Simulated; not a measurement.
**Molecular dynamics of CH₃F₃O**

Input file:

```yaml
crystal:
  periodic: [false, false, false]
  atoms:
    - { symbol: O, position_ang: [0.148161, -0.275908, -1.916241] }
    - { symbol: H, position_ang: [0.270368, 0.681257, -1.768424] }
    - { symbol: H, position_ang: [-0.795735, -0.39043, -1.695791] }
    - { symbol: F, position_ang: [-1.200814, -0.300406, 0.840065] }
    - { symbol: C, position_ang: [0.116626, -0.045865, 1.047658] }
    - { symbol: F, position_ang: [0.341128, 1.255999, 0.733271] }
    - { symbol: F, position_ang: [0.385277, -0.222019, 2.355924] }
    - { symbol: H, position_ang: [0.734989, -0.702727, 0.403538] }
basis:
  gaussian: { orbitals: def2-SVP }
hamiltonian:
  xc: revpbe
  dispersion: d4
md:
  timestep: 2.0
  n_steps: 100
  ensemble: nve
  temperature: 400.0
  initial_velocities: maxwell_boltzmann
  seed: 64742
scf:
  lower_state_search: "off"
```

Run as:

```bash
$ dft run input.yaml --threads 1 --pin off --max-ram 2048MiB --backend cpu --events-out ev --progress --plain --runs-dir out
```

It starts from a relaxed structure.

Output, in part (step lines, the closing report, with atoms numbered from 0):

```
md step     0: t =     0.00 fs  T =   400.0 K  F+E_penalty+E_count = -11271.51854133 eV  E_kin = 0.310224 eV  conserved = -11271.20831733 eV  (15 SCF iters)
[... lines left out ...]
Total energy: -11264.24062807 eV, -413.9532079051 hartree
Atom 0 at     1.320832     0.284914    -2.056483 Å, force     2.377652    -1.498796     1.640919 eV/Å
Atom 1 at     0.632906     0.708198    -2.517865 Å, force    -2.387336     1.459283    -1.545127 eV/Å
Atom 2 at   -20.508066   -15.116966     2.608382 Å, force     0.000118     0.000081     0.000011 eV/Å
Atom 3 at    -1.180032    -0.157699     0.720057 Å, force     0.038361    -0.198273     0.193712 eV/Å
Atom 4 at     0.126681     0.120092     0.944167 Å, force    -0.232120     0.737765     0.532484 eV/Å
Atom 5 at     0.225217     1.480399     1.081945 Å, force     0.147382    -0.500831    -0.318769 eV/Å
Atom 6 at     0.514168    -0.410170     2.139510 Å, force    -0.180530    -0.126399    -0.622187 eV/Å
Atom 7 at     0.715975    -0.254905     0.076978 Å, force     0.236472     0.127170     0.118958 eV/Å
Dipole moment:    -1.834079    -1.241465    -0.100445 e Å
```

The steps, from the saved trajectory:

```csv
time (fs),T (K),potential energy less start (eV),conserved less start (meV/atom)
0.0,400,0.000,0.00
6.0,130,0.367,19.65
12.0,339,0.188,17.55
18.0,166,0.571,48.70
24.0,555,0.179,37.41
30.0,197,1.435,159.64
36.0,1775,2.082,393.57
42.0,3130,6.291,1051.00
48.0,2138,6.961,1038.60
54.0,1654,7.394,1045.75
60.0,1754,7.245,1036.90
66.0,1704,7.289,1037.51
72.0,1649,7.409,1047.15
78.0,1832,7.201,1038.97
84.0,1551,7.481,1046.78
90.0,1759,7.206,1032.48
96.0,1683,7.285,1035.07
102.0,1638,7.355,1039.31
108.0,1809,7.231,1040.52
114.0,1547,7.539,1053.59
120.0,1768,7.262,1040.35
126.0,1618,7.367,1039.01
132.0,1617,7.338,1035.22
138.0,1762,7.203,1032.50
144.0,1579,7.456,1046.26
150.0,1780,7.231,1037.66
156.0,1619,7.409,1044.28
162.0,1620,7.352,1037.36
168.0,1756,7.252,1037.90
174.0,1615,7.452,1049.33
180.0,1781,7.250,1040.13
186.0,1591,7.433,1044.63
192.0,1649,7.286,1031.87
198.0,1715,7.243,1032.92
```

The run went to its last step. The conserved energy changed by up to 1100 meV per atom, so the integration failed: the time step of 2 fs is too long for the fastest motions that this run met, and the later frames carry no physical meaning.

Parted: O1–H3 0.98 → 27.12 Å. It ends as CHF3 + H + HO. Pairs count as bonded within 1.25 times the sum of covalent radii (0.12 Å more for H–H).

Last frame:

```xyz
8
Properties=species:S:1:pos:R:3
O 1.321 0.285 -2.057
H 0.633 0.708 -2.518
H -20.508 -15.117 2.608
F -1.180 -0.158 0.720
C 0.127 0.120 0.944
F 0.225 1.480 1.082
F 0.514 -0.410 2.139
H 0.716 -0.255 0.077
```

Time of the run: 80 s on 1 CPU thread of a shared host.
